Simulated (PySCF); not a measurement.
# BHO2 (SMILES O=BO): levels of theory compared

Aim: a comparison of 6 runs (BHLYP/def2-TZVPP, PBE/def2-TZVPP, PBE0/def2-TZVPP, TPSS/def2-TZVPP, revPBE/def2-TZVPP, wB97X/def2-TZVPP) of BHO2. 

Program for the calculation: PySCF 2.14.0.

4 further runs of the same task are left out: 4 set aside as unsound or not needed. Runs told in other sessions of the task aren't counted.

## 1. The structure to begin with

BHO2 has 4 atoms, charge 0, and is taken as a singlet. As SMILES, `O=BO`. The O3–H4 distance was set to 1.728 Å, away from the relaxed value. At this shape a bond of the SMILES string is far longer than usual.

Bond lengths: O1–B2 1.210 Å, B2–O3 1.322 Å. Angles: O1–B2–O3 177.5°.

## 2. A single-point energy at BHLYP/def2-TZVPP (run 1)

Contents of input.py:

```python
from pyscf import gto, dft

mol = gto.Mole()
mol.atom = '''
O     -1.831563     0.564697     1.143896
B     -0.700363     0.173197     0.963996
O      0.540237    -0.260803     0.823996
H      1.162300    -0.353500    -0.785700
'''
mol.basis = 'def2-tzvpp'
mol.max_memory = 1860
mol.charge = 0
mol.spin = 0
mol.verbose = 3
mol.build()

mf = dft.RKS(mol, xc='bhandhlyp')
mf.conv_tol = 1e-10
mf.grids.level = 5
mf.kernel()
if not mf.converged:
    mf = mf.newton().run(mf.mo_coeff, mf.mo_occ)

e_final = mf.e_tot
print('Final energy', e_final)
```

Started as:

```console
$ OMP_NUM_THREADS=1 python input.py
```

The log of the run:

```text
converged SCF energy = -175.81973186845
Final energy -175.8197318684496
```

Wall time 12 s (1 thread of Arm Neoverse V2, shared host); peak memory 0.53 GiB.

## 3. The energy at PBE/def2-TZVPP (run 2)

Contents of input.py:

```python
from pyscf import gto, dft

mol = gto.M(
    atom='''
O     -3.461152     1.067123     2.161650
B     -1.323494     0.327295     1.821688
O      1.020900    -0.492846     1.557127
H      2.196429    -0.668018    -1.484758
''',
    max_memory=1860,
    basis='def2-tzvpp',
    verbose=3,
    unit='bohr',
    spin=0,
)

calc0 = dft.RKS(mol, xc='pbe')
calc0.grids.level = 5
calc0.conv_tol = 1e-10
calc0.kernel()
if not calc0.converged:
    calc0 = calc0.newton().run(calc0.mo_coeff, calc0.mo_occ)

etot = calc0.e_tot
print('E = %.10f Eh' % etot)
```

Started as:

```console
$ OMP_NUM_THREADS=1 python input.py
```

The log of the run:

```text
converged SCF energy = -175.736954192889
E = -175.7369541929 Eh
```

It took 14 s on 1 thread of Arm Neoverse V2, shared host; peak memory 0.53 GiB.

Runs 3 to 4 aren't shown in full; the table further down has their settings and results.

## 4. The energy at revPBE/def2-TZVPP (run 5)

Contents of geometry.xyz:

```xyz
4
BHO2
O     -1.831563     0.564697     1.143896
B     -0.700363     0.173197     0.963996
O      0.540237    -0.260803     0.823996
H      1.162300    -0.353500    -0.785700
```

Contents of calc.py:

```python
from pyscf import gto, dft

mol = gto.Mole()
mol.atom = 'geometry.xyz'
mol.spin = 0
mol.verbose = 3
mol.basis = 'def2-tzvpp'
mol.max_memory = 1860
mol.build()

mf = dft.RKS(mol, xc='revpbe')
mf.conv_tol = 1e-10
mf.grids.level = 5
mf.kernel()
if not mf.converged:
    mf = mf.newton().run(mf.mo_coeff, mf.mo_occ)

e_tot = mf.e_tot
print('Final energy', e_tot)
```

Started as:

```console
$ OMP_NUM_THREADS=1 python calc.py
```

The log of the run:

```text
converged SCF energy = -175.878264786209
Final energy -175.87826478620852
```

Run time: 13 s. Hardware: 1 thread of Arm Neoverse V2, shared host; peak memory 0.53 GiB.

## 5. The energy at wB97X/def2-TZVPP (run 6)

Contents of input.py:

```python
from pyscf import gto, dft

molecule = gto.M(
    atom='''
O     -3.461152     1.067123     2.161650
B     -1.323494     0.327295     1.821688
O      1.020900    -0.492846     1.557127
H      2.196429    -0.668018    -1.484758
''',
    max_memory=1860,
    unit='bohr',
    basis='def2-tzvpp',
    verbose=4,
    spin=0,
)

myscf = dft.RKS(molecule)
myscf.xc = 'wb97x'
myscf.conv_tol = 1e-10
myscf.grids.level = 5
myscf.kernel()
if not myscf.converged:
    myscf = myscf.newton().run(myscf.mo_coeff, myscf.mo_occ)

e_final = myscf.e_tot
print(f'total energy: {e_final:.8f} hartree')
```

Started as:

```console
$ OMP_NUM_THREADS=1 python input.py
```

The log of the run:

```text
PySCF version 2.14.0

[... 75 lines left out ...]
converged SCF energy = -175.861847763923
total energy: -175.86184776 hartree
```

It took 19 s on 1 thread of Arm Neoverse V2, shared host; peak memory 0.54 GiB.

## 6. Overview of the runs

```tsv
run	level	energy (Eh)	dipole moment (D)	HOMO energy (eV)	LUMO energy (eV)	wall time
1	BHLYP/def2-TZVPP	-175.819732	5.09	-10.58	-4.50	12 s
2	PBE/def2-TZVPP	-175.736954	3.97	-7.62	-6.19	14 s
3	PBE0/def2-TZVPP	-175.717552	4.63	-9.11	-5.38	12 s
4	TPSS/def2-TZVPP	-175.947018	3.95	-7.71	-6.10	32 s
5	revPBE/def2-TZVPP	-175.878265	3.87	-7.57	-6.15	13 s
6	wB97X/def2-TZVPP	-175.861848	4.99	-11.50	-3.27	19 s
```

## 7. Results

```
            quantity          value
 run 6: total energy  -175.86185 Eh
run 6: dipole moment         4.99 D
  run 6: HOMO energy      -11.50 eV
  run 6: LUMO energy       -3.27 eV
run 6: HOMO–LUMO gap        8.24 eV
```

The dipole moment (its size) runs from 3.87 D (revPBE/def2-TZVPP) to 5.09 D (BHLYP/def2-TZVPP). The HOMO–LUMO gap runs from 1.42 eV (revPBE/def2-TZVPP) to 8.24 eV (wB97X/def2-TZVPP). Totals of different functionals can't be ranked against each other. In all runs a closed-shell determinant meets a far-stretched bond; if it breaks into open shells, such a determinant describes it badly, and no broken-symmetry solution was shown. All runs together took 1.7 min, the longest 32 s.
